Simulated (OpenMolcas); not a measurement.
# BH3O− (SMILES [BH2-]O), step by step

Wanted: the energy (ROHF/STO-3G), then the energy (FCI/STO-3G) of BH3O−. 

The calculation is run with OpenMolcas 26.06.

### 1 Starting point

BH3O− has 5 atoms, charge -1, and is taken as a doublet. SMILES: `[BH2-]O`. The start is not the relaxed shape. At this shape the atoms don't form one bonded unit as the SMILES string has it.

Bond lengths: B1–H3 1.267 Å, B1–H4 1.267 Å, O2–H5 0.963 Å. Angles: H3–B1–H4 109.5°.

### 2 A single-point energy at ROHF/STO-3G (run 1)

step1.input

```
&gateway
  baslib=$CurrDir
  basisset
  B.STO-3G....
  B1 -1.168799 -1.200847 0.105395 angstrom
  End of Basis
  basisset
  O.STO-3G....
  O2 0.255120 1.054670 0.280220 angstrom
  End of Basis
  basisset
  H.STO-3G....
  H3 -0.576569 -2.173977 0.660115 angstrom
  H4 -1.433609 -1.496777 -1.097585 angstrom
  H5 1.093110 0.916990 -0.172930 angstrom
  End of Basis

&seward

&scf
  uhf
  charge=-1
  spin=2
  prorbitals=1 1

&rasscf
  fileorb=$Project.UnaOrb
  spin=2
  nactel=1 0 0
  inactive=8
  ras2=1
  outorbitals=Canonical
  orblisting=Nothing
```

The basis set STO-3G is read from a file made from the Basis Set Exchange's data (not shown).

Launch:

```bash
export MOLCAS_MEM=1860
pymolcas step1.input > step1.log
```

The log of the run:

```text
--- Start Module: gateway ---

                                              &GATEWAY

                       available to each process: 1.9 GB of memory, 1 thread

 Basis Set     1 Label: B.STO-3G....
 Basis set is read from library:.
 basistype.tbl is not found

 Basis Set     2 Label: O.STO-3G....
 Basis set is read from library:.
 basistype.tbl is not found

 Basis Set     3 Label: H.STO-3G....
 Basis set is read from library:.
 basistype.tbl is not found

++    Symmetry information:
      ---------------------

                    Character Table for C1

                             E
                    a        1  x, y, xy, Rz, z, xz, Ry, yz, Rx, I
--

++    Basis set information:
      ----------------------

      Basis set label: B.STO-3G.........

      Electronic valence basis set:
      ------------------
      Associated Effective Charge   5.000000 au
      Associated Actual Charge      5.000000 au
      Nuclear Model: Point charge

      Shell  nPrim  nBasis  Cartesian Spherical Contaminant
         s       6       2        X
         p       3       1        X

      Basis set label: O.STO-3G.........

      Electronic valence basis set:
      ------------------
      Associated Effective Charge   8.000000 au
      Associated Actual Charge      8.000000 au
      Nuclear Model: Point charge

[... 111 lines left out ...]
      Nuclear repulsion energy =   20.41575085
[... 42 lines left out ...]
                               UHF SCF        iterations: Energy and convergence statistics
[... 44 lines left out ...]
 *                                             SCF/KS-DFT Program, Final results                                             *
[... 74 lines left out ...]
      Title: Natural orbitals
[... 55 lines left out ...]
      Nuclear repulsion energy =   20.41575085
[... 67 lines left out ...]
                                         RASSCF iterations: Energy and convergence statistics
[... 17 lines left out ...]
      Note: transformation to natural orbitals
[... 3 lines left out ...]
      energy=     -99.509173
[... 3 lines left out ...]
      Natural orbitals and occupation numbers for root  1
[... 6 lines left out ...]
++    Final optimization conditions:
[... 13 lines left out ...]
      Final state energy(ies):
[... 3 lines left out ...]
      Von Neumann Entropy (Root   1) =  0.50000
[... 23 lines left out ...]
++    Molecular properties:
      ---------------------

      Charge (e):
                      =   -1.0000
      Dipole Moment (debye):
      Origin of the operator (angstrom)=   -0.3234    0.0291    0.1674
                   X=  3.6038E+00               Y=  3.6425E+00               Z= -3.4471E-01           Total=  5.1356E+00
      Center of Charge (angstrom)
                     X=   -1.07370043               Y=   -0.72925712               Z=    0.23918712
      Quadrupole Moment (debye*angstrom):
      Origin of the operator (angstrom)=   -0.3234    0.0291    0.1674
                  XX= -1.4097E+01              XY= -2.5867E+00              XZ= -1.8182E+00              YY= -2.1526E+01
                  YZ= -9.3769E-01              ZZ= -1.5283E+01
      In traceless form (debye*angstrom)
                  XX=  4.3078E+00              XY= -3.8801E+00              XZ= -2.7273E+00              YY= -6.8361E+00
                  YZ= -1.4065E+00              ZZ=  2.5283E+00
--

      Mulliken spin population analysis for root number:  1
      ---------------------------------------------------

++    Molecular charges:
      ------------------

      Mulliken spin population per centre
      ---------------------------

                B1      O2      H3      H4      H5
      Total    0.1659  0.8265  0.0031  0.0031  0.0014

      Total electronic spin=    1.000000
--

      Canonical orbitals are written to the RASORB file
      Natural orbitals for root   1 are written to the RASORB.1 file
      Spin density orbitals for root   1 are written to the SPDORB.1 file

--- Stop Module: rasscf /rc=_RC_ALL_IS_WELL_ ---

.##################.
.# Happy landing! #.
.##################.

    Timing: Wall=2.83 User=2.29 System=0.41
```

Wall time 3.3 s (1 thread of Intel Xeon Platinum 8488C (Sapphire Rapids), shared host); peak memory 0.37 GiB.

### 3 A single-point energy at FCI/STO-3G (run 2)

step2.input

```
* BH3O full CI
>>> EXPORT MOLCAS_PRINT=2
&gateway
baslib=$CurrDir
basisset
B.STO-3G....
B1 -1.168799 -1.200847 0.105395 angstrom
End of Basis
basisset
O.STO-3G....
O2 0.255120 1.054670 0.280220 angstrom
End of Basis
basisset
H.STO-3G....
H3 -0.576569 -2.173977 0.660115 angstrom
H4 -1.433609 -1.496777 -1.097585 angstrom
H5 1.093110 0.916990 -0.172930 angstrom
End of Basis
&seward
&rasscf
fileorb=$CurrDir/step1.RasOrb
spin=2
nactel=13 0 0
inactive=2
ras2=11
ciroot=3 3 1
orblisting=Nothing
orbappear=Compact
cionly
```

The basis set STO-3G is read from a file made from the Basis Set Exchange's data (not shown).

Launch:

```bash
export MOLCAS_MEM=1860
pymolcas step2.input > step2.log
```

The log of the run:

```text
--- Start Module: gateway ---

                                              &GATEWAY

                       available to each process: 1.9 GB of memory, 1 thread

 Basis Set     1 Label: B.STO-3G....
 Basis set is read from library:.
 basistype.tbl is not found

 Basis Set     2 Label: O.STO-3G....
 Basis set is read from library:.
 basistype.tbl is not found

 Basis Set     3 Label: H.STO-3G....
 Basis set is read from library:.
 basistype.tbl is not found

++    Symmetry information:
      ---------------------

                    Character Table for C1

                             E
                    a        1  x, y, xy, Rz, z, xz, Ry, yz, Rx, I
--

++    Basis set information:
      ----------------------

      Basis set label: B.STO-3G.........

      Electronic valence basis set:
      ------------------
      Associated Effective Charge   5.000000 au
      Associated Actual Charge      5.000000 au
      Nuclear Model: Point charge

      Shell  nPrim  nBasis  Cartesian Spherical Contaminant
         s       6       2        X
         p       3       1        X

      Basis set label: O.STO-3G.........

      Electronic valence basis set:
      ------------------
      Associated Effective Charge   8.000000 au
      Associated Actual Charge      8.000000 au
      Nuclear Model: Point charge

[... 111 lines left out ...]
      Nuclear repulsion energy =   20.41575085
[... 82 lines left out ...]
      printout of CI-coefficients larger than  0.05 for root  1
[... 8 lines left out ...]
      printout of CI-coefficients larger than  0.05 for root  2
[... 10 lines left out ...]
      printout of CI-coefficients larger than  0.05 for root  3
[... 8 lines left out ...]
      Natural orbitals and occupation numbers for root  1
[... 12 lines left out ...]
      *                                                    Final results                                                     *
[... 16 lines left out ...]
      Final state energy(ies):
[... 4 lines left out ...]
::    RASSCF root number  3 Total energy:    -99.58265856
[... 58 lines left out ...]
      Von Neumann Entropy (Root   2) =  1.80163
[... 86 lines left out ...]
      Dipole Moment (debye):
[... 5 lines left out ...]
      Origin of the operator (angstrom)=   -0.3234    0.0291    0.1674
                  XX= -1.4307E+01              XY= -3.0445E+00              XZ= -1.8920E+00              YY= -2.2282E+01
                  YZ= -1.0054E+00              ZZ= -1.5274E+01
      In traceless form (debye*angstrom)
                  XX=  4.4709E+00              XY= -4.5668E+00              XZ= -2.8380E+00              YY= -7.4911E+00
                  YZ= -1.5082E+00              ZZ=  3.0203E+00
--

      Mulliken spin population analysis for root number:  3
      ---------------------------------------------------

++    Molecular charges:
      ------------------

      Mulliken spin population per centre
      ---------------------------

                B1      O2      H3      H4      H5
      Total    0.3076  0.7468 -0.0101 -0.0101 -0.0342

      Total electronic spin=    1.000000
--

      Average orbitals are written to the RASORB file
      Natural orbitals for root   1 are written to the RASORB.1 file
      Natural orbitals for root   2 are written to the RASORB.2 file
      Natural orbitals for root   3 are written to the RASORB.3 file
      Spin density orbitals for root   1 are written to the SPDORB.1 file
      Spin density orbitals for root   2 are written to the SPDORB.2 file
      Spin density orbitals for root   3 are written to the SPDORB.3 file

--- Stop Module: rasscf /rc=_RC_ALL_IS_WELL_ ---
           step2.SpdOrb.1 step2.SpdOrb.2 step2.SpdOrb.3 xmldump
--- Module rasscf spent 14 seconds ---

.##################.
.# Happy landing! #.
.##################.

    Timing: Wall=15.43 User=14.51 System=0.86
```

Run time: 16 s. Hardware: 1 thread of Intel Xeon Platinum 8488C (Sapphire Rapids), shared host; peak memory 0.37 GiB.

The roots found:

```csv
excited state,energy (eV)
1,1.230
2,1.652
```

### 4 What came out

```
                                                            quantity         value
                                    run 1, ROHF/STO-3G: total energy  -99.50917 Eh
                                     run 2, FCI/STO-3G: total energy  -99.64336 Eh
run 2, FCI/STO-3G: lowest excitation energy within this active space       1.23 eV
```

In words: The run (run 1, ROHF/STO-3G) may have ended on a state above the lowest. Mulliken charges (run 1, ROHF/STO-3G) run from -0.29 on B1 to +0.08 on H5; they depend strongly on the basis.
